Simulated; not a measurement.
1T (CdI2-type) CdI2 was calculated with r²SCAN0 (PAW).

Numerical settings: plane-wave cutoff 520 eV, 9×9×4 k mesh (along the axes of the cell as run), Fermi–Dirac smearing 0.01 eV, scalar-relativistic PAW data made under PBE.

Cell (measured lattice):

```cif
data_CdI2
_chemical_formula_sum 'Cd1 I2'
_space_group_name_H-M_alt 'P 1'
_space_group_IT_number 1
_cell_length_a 4.24400
_cell_length_b 4.24400
_cell_length_c 6.85900
_cell_angle_alpha 90.000
_cell_angle_beta 90.000
_cell_angle_gamma 120.000
loop_
_space_group_symop_operation_xyz
  'x, y, z'
loop_
_atom_site_label
_atom_site_type_symbol
_atom_site_fract_x
_atom_site_fract_y
_atom_site_fract_z
_atom_site_occupancy
Cd1 Cd 0.00000 0.00000 0.00000 1
I1 I 0.33333 0.66667 0.24920 1
I2 I 0.66667 0.33333 0.75080 1
```

Task: Predict the band gap, smallest direct gap on the k points sampled and Γ–Γ gap.

Result: 
- band gap = 4.32 eV
- smallest direct gap on the k points sampled = 4.66 eV
- Γ–Γ gap = 4.69 eV

Note: cell and atoms aren't relaxed at this level (largest force component 0.05 eV/Å, pressure 0.6 GPa).

Spin–orbit coupling is not included; with these elements it can move the gap by several tenths of an eV or more.

It cost very roughly 18 core-minutes of CPU time.
